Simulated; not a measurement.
Input for the program: R-BLYP/def2-TZVPPD on H2O (SMILES O). Files ending in .json are basis or fitting sets from the Basis Set Exchange.

Input:
```yaml
crystal:
  periodic: [false, false, false]
  atoms:
    - {symbol: O, position_ang: [0.69612042, 0.51334853, 2.40454891]}
    - {symbol: H, position_ang: [1.43037866, -0.04363036, 2.69496609]}
    - {symbol: H, position_ang: [0.11806920, 0.65621697, 3.16557442]}
basis:
  gaussian:
    orbitals: def2-TZVPPD.json
hamiltonian:
  xc: {name: BLYP}
scf: {lower_state_search: off}
```

Output:

```
WARN dft: RAYON_NUM_THREADS=1 ignored (pool sized by the plan → 1); use --threads N
Functional definition: BLYP
these checks for a lower state are left out or cut short: stability, starts, cluster_reference, orbital_swaps, neighbouring_geometries, increment
integrals: 0.01 GiB planned
302 factors; their error is unknown
mean field: 0.11 GiB planned
mean field evaluation 1: about -2074.1672 eV, gradient 6.3e1 eV
mean field evaluation 2: about -2037.1031 eV, gradient 1.4e2 eV
mean field evaluation 4: about -2080.3744 eV, gradient 1.2e0 eV
mean field evaluation 8: about -2080.3739 eV, gradient 1.9e-2 eV
mean field -2080.37393606 eV, -76.4523320222 hartree, gradient 4.9e-6 eV, S^2 0.000000; 0 other end points of the search recorded, 0 dependent functions left out
reference -2080.37419034 eV, -76.4523413668 hartree; 5, 5 occupied and 69, 69 virtual orbitals, 302 factors
Total energy: -2080.37419034 eV, -76.4523413668 hartree
Checks for a lower state left out: stability, starts, cluster_reference, orbital_swaps, neighbouring_geometries, increment
```

The calculation finished and met its thresholds.

Cost: very roughly 0.17 core-seconds.
